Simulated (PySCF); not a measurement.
Compound: C4H9OS (doublet state).
Atom-mapped SMILES: `[CH2:1][CH2:2][O:3][CH2:4][CH2:5][SH:6]` (hydrogens: H7, H8 on C1; H9, H10 on C2; H11, H12 on C4; H13, H14 on C5; H15 on S6)

Geometry (GFN2-xTB, Å), atoms numbered from 1 in this order:
```xyz
15
C4H9OS angstrom
C      2.3083    0.0452   -0.8780
C      1.3146    0.9588   -0.2897
O     -0.0256    0.5895   -0.5310
C     -0.4206   -0.5782    0.1550
C     -1.8700   -0.8677   -0.1890
S     -2.9727    0.4423    0.4413
H      2.0423   -0.5655   -1.7177
H      3.3311    0.0962   -0.5642
H      1.4894    1.0725    0.7960
H      1.3973    1.9681   -0.7317
H      0.2079   -1.4314   -0.1430
H     -0.3095   -0.4328    1.2414
H     -2.2007   -1.7924    0.2796
H     -1.9996   -0.9305   -1.2688
H     -2.2965    1.4339   -0.1277
```

The hyperfine couplings belong to this conformer and change with its torsions.

Method: UKS B3LYP, pcH-1 on C H O S, non-relativistic, mean-field spin-orbit, GIAO in PySCF 2.14.0. Isolated species at its GFN2-xTB geometry (one conformer only). The geometry wasn't refined by DFT: couplings that depend on bond lengths, twists or pyramidal angles can differ widely from those at the functional's own minimum. No stability test was run, so a lower SCF solution isn't excluded.

Problem. What is the g tensor, term by term?

Solution. 
| Δg (ppm) | 1 | 2 | 3 |
| --- | --- | --- | --- |
| relativistic mass correction | -135 | -135 | -135 |
| gauge correction | 4 | 32 | 22 |
| orbital Zeeman/spin–orbit | 70 | 505 | 698 |
| total | -61 | 403 | 585 |

So g = 2.00226, 2.00272, 2.00290 and g_iso = 2.00263; the tensor is rhombic: the two nearest values differ by 28 % of g3 − g1. Axes: g2 points within 13° of the C1–C2 bond.

Problem. At 9.612 GHz, how far is the centre of the isotropic spectrum from where a free electron (g = 2.002319) resonates?

Solution. B = hν/(g μB) with μB/h = 13.99624 MHz/mT gives 342.98 mT for the free electron and 342.93 mT at g_iso, 0.05 mT lower.

Problem. What are the electron Larmor frequencies g μB B/h along the three axes at 330 mT?

Solution. 9.2480, 9.2501, 9.2509 GHz for g1, g2 and g3, a range of 3.0 MHz.

Problem. Average each term over the three axes. Which is largest in size?

Solution. The orbital-Zeeman/spin–orbit term 424, the mass correction -135 and the gauge correction 19 ppm, for a total of 309 ppm. The orbital-Zeeman/spin–orbit term is the largest in size. The mass correction is the same along every axis, so the anisotropy comes from the other two: their spans along these axes are 29 (gauge) and 629 ppm (orbital Zeeman/spin–orbit).

Problem. In a frozen sample, at which fields do the three g values resonate at 9.5, 34, 94 and 263 GHz (hyperfine left aside), and which band first spreads them over more than twice a line width of 0.5 mT?

Solution. 
```
band    GHz  B(g3) mT  B(g2) mT  B(g1) mT  spread mT
   X    9.5    338.88    338.92    338.99       0.11
   Q   34.0   1212.85   1212.96   1213.24       0.39
   W   94.0   3353.17   3353.48   3354.26       1.08
   J  263.0   9381.75   9382.60   9384.78       3.03
```

The spread grows in proportion to the frequency. W band is the first where it exceeds 1.0 mT.

The largest Mulliken spin populations are on C1 (+1.07), C2 (-0.08) and H10 (+0.06). C1 is the only atom above +0.15. The angles at C1 add up to 359.4°, so it is planar; its axial dipolar tensor and the negative couplings of its protons fit spin in a p orbital normal to that plane.

The HOMO–LUMO gaps are 6.91 eV among the α and 4.38 eV among the β orbitals.

Time and hardware: the PySCF run behind this (15 atoms in its input) took 46 s (wall time) on one thread of Arm Neoverse V2, with a peak memory of 0.89 GiB. The host was shared, so the time is rough.
